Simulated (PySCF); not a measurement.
## How the smallest direct gap on the k points sampled of diamond moves with the method

No measured value is used here.

```json
[
 {"level (code)": "PBE (PySCF)", "value (eV)": "5.61 ± 0.01"},
 {"level (code)": "PBE0 (PySCF)", "value (eV)": "7.87 ± 0.07"},
 {"level (code)": "Hartree–Fock (PySCF)", "value (eV)": "(withheld)"},
 {"level (code)": "evGW@PBE (PySCF)", "value (eV)": "7.80 ± 0.08"},
 {"level (code)": "G0W0@Hartree–Fock (PySCF)", "value (eV)": "9.34 ± 0.07"},
 {"level (code)": "G0W0@PBE (PySCF)", "value (eV)": "(withheld)"},
 {"level (code)": "G0W0@PBE0 (PySCF)", "value (eV)": "7.94 ± 0.06"},
 {"level (code)": "QSGW@PBE (PySCF)", "value (eV)": "7.99 ± 0.09"}
]
```

Q: What belongs in the gaps?

A: 
- Hartree–Fock (PySCF), value (eV): 14.77 ± 0.2
- G0W0@PBE (PySCF), value (eV): 7.44 ± 0.06

At these levels the smallest gap is indirect and lower: PBE 4.15, PBE0 6.20, Hartree–Fock 12.45, evGW@PBE 5.85, G0W0@Hartree–Fock 7.17, G0W0@PBE 5.53, G0W0@PBE0 5.98, QSGW@PBE 5.96 eV. Computed values are for a static lattice.  A ± on a computed value is a rough bar: the spread of its extrapolation, a floor set from checks against published values, or a statistical error. Values are at the measured cell.
